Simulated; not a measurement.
Rock-salt BaSe was calculated with PBEsol (PAW).

A relaxed, unreconstructed slab of the (110) face has 16 atoms, two equal faces of 30.326 Å² each and an energy of -90325.1857 eV. A bulk cell of 4 atoms with the same orientation and in-plane k mesh has -22581.9205 eV. Energies are extrapolated to zero smearing.

Run with plane-wave cutoff 500 eV, 4×6×1 k mesh (along the axes of the cell as run), gaussian smearing 0.02 eV, scalar-relativistic PAW data made under PBE.

Worked out: γ = (E_slab − N E_bulk per atom)/2A = [-90325.1857 − 16 × (-22581.9205/4)]/(2 × 30.326) = 0.0412 eV/Å². With 16.022 J/m² per eV/Å² this is 0.66 J/m², or 1.25 eV per surface cell and face.
